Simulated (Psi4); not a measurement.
# r2SCAN/cc-pVTZ run of NO2F (nitryl fluoride)

What is the vertical ionisation energy of NO2F (nitryl fluoride) at r2SCAN/cc-pVTZ? 

The results are computed with Psi4 1.11.

## (1) The molecule

NO2F: 4 atoms, total charge 0, spin state singlet. SMILES: `O=[N+]([O-])F`. Geometry: relaxed at PBE0-D4/def2-TZVP.

Bond lengths: O1–N2 1.170 Å, N2–O3 1.170 Å, N2–F4 1.442 Å. Angles: O1–N2–O3 135.6°, O1–N2–F4 112.2°, O3–N2–F4 112.2°.

## (2) A single-point energy at r2SCAN/cc-pVTZ

File run.py:

```python
import psi4

psi4.set_memory('2200 MB')
psi4.set_num_threads(1)
psi4.core.set_output_file('run.log', False)

mol = psi4.geometry("""
0 1
O      0.188290     0.469930     1.120250
N      0.079720    -0.071800     0.089140
O      0.476580    -1.068680    -0.376880
F     -0.744590     0.670550    -0.832510
symmetry c1
""")

options = {'basis': 'cc-pVTZ', 'puream': True, 'e_convergence': 1e-09, 'd_convergence': 1e-08, 'scf_type': 'pk', 'dft_radial_points': 99, 'dft_spherical_points': 590}
psi4.set_options(options)

E = psi4.energy("R2SCAN", molecule=mol)
print('E =', round(E, 9))
```

On the command line:

```
$ python run.py
```

run.log:

```text
[...]
  Running in c1 symmetry.
[...]
  Nuclear repulsion =  124.476506262533732
[...]
  Multiplicity = 1
[...]
  Nalpha       = 16
  Nbeta        = 16
[...]
    Number of basis functions: 120
[...]
   @RKS iter   1:  -304.74433912158895    6.61119e-02   5.77990e-03 ADIIS/DIIS
[...]
   @RKS iter  12:  -304.88736983936508   -3.41061e-13   2.01031e-09 DIIS
[...]
    Orbital Energies [Eh]
    ---------------------
    Doubly Occupied:
       1A    -24.532726     2A    -19.066369     3A    -19.066366
       4A    -14.502524     5A     -1.322046     6A     -1.164529
       7A     -1.138319     8A     -0.678628     9A     -0.594320
      10A     -0.590997    11A     -0.553939    12A     -0.415398
      13A     -0.399946    14A     -0.372605    15A     -0.363579
      16A     -0.324539
[...]
  @RKS Final Energy:  -304.88736983936508
   => Energetics <=
    Nuclear Repulsion Energy =            124.4765062625337322
    One-Electron Energy =                -666.3520892048517226
    Two-Electron Energy =                 271.3098592821602324
    DFT Exchange-Correlation Energy =     -34.3216461792072991
    Empirical Dispersion Energy =           0.0000000000000000
    VV10 Nonlocal Energy =                  0.0000000000000000
    Total Energy =                       -304.8873698393650784
[...]
 Multipole Moments:
 ------------------------------------------------------------------------------------
     Multipole            Electronic (a.u.)      Nuclear  (a.u.)        Total (a.u.)
 ------------------------------------------------------------------------------------
 L = 1.  Multiply by 2.5417464519 to convert [e a0] to [Debye]
 Dipole X            :         -0.5975796            0.6708565            0.0732769
 Dipole Y            :          0.5381491           -0.6041481           -0.0659990
 Dipole Z            :         -0.6681368            0.7500699            0.0819332
 Magnitude           :                                                    0.1282124
[...]
```

On the terminal:

```text
E = -304.887369839
```

Run time: 24 s. Hardware: 1 thread of Intel Xeon 6975P-C (Granite Rapids), shared host; peak memory 0.79 GiB.

## (3) The doublet cation

File calc.inp:

```
memory 2.2 GB

molecule m {
  1 2
  O      0.35581653     0.88803900     2.11696569
  N      0.15064897    -0.13568234     0.16845019
  O      0.90060568    -2.01951251    -0.71219998
  F     -1.40707118     1.26715585    -1.57321590
  units bohr
  symmetry c1
}

set {
  basis cc-pVTZ
  reference uks
  puream true
  e_convergence 1e-09
  d_convergence 1e-08
  scf_type pk
  dft_radial_points 99
  dft_spherical_points 590
  maxiter 100
}

result = energy('r2scan')
```

On the command line:

```
$ psi4 -n 1 calc.inp calc.out
```

calc.out:

```text
[...]
  Running in c1 symmetry.
[...]
  Nuclear repulsion =  124.476506328331524
[...]
  Multiplicity = 2
[...]
  Nalpha       = 16
  Nbeta        = 15
[...]
    Number of basis functions: 120
[...]
   @UKS iter   1:  -304.30500562191730    5.05445e-01   4.48954e-03 ADIIS/DIIS
[...]
   @UKS iter  15:  -304.40726811417517   -6.25278e-13   5.24121e-09 DIIS
[...]
   @S^2 Observed:                7.615819394E-01
[...]
    Orbital Energies [Eh]
    ---------------------
    Alpha Occupied:
       1A    -24.889788     2A    -19.470872     3A    -19.470868
       4A    -14.847091     5A     -1.680902     6A     -1.513511
       7A     -1.506176     8A     -1.018768     9A     -0.947385
      10A     -0.930631    11A     -0.905312    12A     -0.771116
      13A     -0.737435    14A     -0.723496    15A     -0.717832
      16A     -0.709439
    Alpha Virtual:
      17A     -0.466293    18A     -0.393766    19A     -0.158933
      20A      0.043063    21A      0.075646    22A      0.134988
      23A      0.142784    24A      0.148143    25A      0.293133
[...]
  @UKS Final Energy:  -304.40726811417517
   => Energetics <=
    Nuclear Repulsion Energy =            124.4765063283315243
    One-Electron Energy =                -655.1484287974039944
    Two-Electron Energy =                 260.1143732544210252
    DFT Exchange-Correlation Energy =     -33.8497188995237437
    Empirical Dispersion Energy =           0.0000000000000000
    VV10 Nonlocal Energy =                  0.0000000000000000
    Total Energy =                       -304.4072681141751673
  UHF NO Occupations:
  HONO-2 :   14  A 1.9996530
  HONO-1 :   15  A 1.9954336
[...]
 Multipole Moments:
 ------------------------------------------------------------------------------------
     Multipole            Electronic (a.u.)      Nuclear  (a.u.)        Total (a.u.)
 ------------------------------------------------------------------------------------
 L = 1.  Multiply by 2.5417464519 to convert [e a0] to [Debye]
 Dipole X            :         -0.4157644            0.6708565            0.2550921
 Dipole Y            :          0.3744179           -0.6041481           -0.2297302
 Dipole Z            :         -0.4648499            0.7500699            0.2852201
 Magnitude           :                                                    0.4463165
[...]
```

Wall time 39 s (1 thread of Intel Xeon 6975P-C (Granite Rapids), shared host); peak memory 0.77 GiB.

## (4) Summary of results

At r2SCAN/cc-pVTZ:

| quantity | value |
| --- | --- |
| singlet NO2F: total energy | -304.88737 Eh |
| singlet NO2F: dipole moment | 0.33 D |
| singlet NO2F: HOMO energy | -8.83 eV |
| singlet NO2F: LUMO energy | -3.39 eV |
| singlet NO2F: HOMO–LUMO gap | 5.44 eV |
| doublet cation: total energy | -304.40727 Eh |
| doublet cation: HOMO energy (highest over α and β) | -18.81 eV |
| doublet cation: LUMO energy (lowest over α and β) | -17.25 eV |
| doublet cation: ⟨S²⟩ | 0.762 |
| vertical ionisation energy (to the doublet cation) | 13.064 eV |

In words: The vertical ionisation energy comes to 13.06 eV (1261 kJ/mol). −ε(HOMO) before ionisation, 8.83 eV, is 4.23 eV below this ionisation energy.
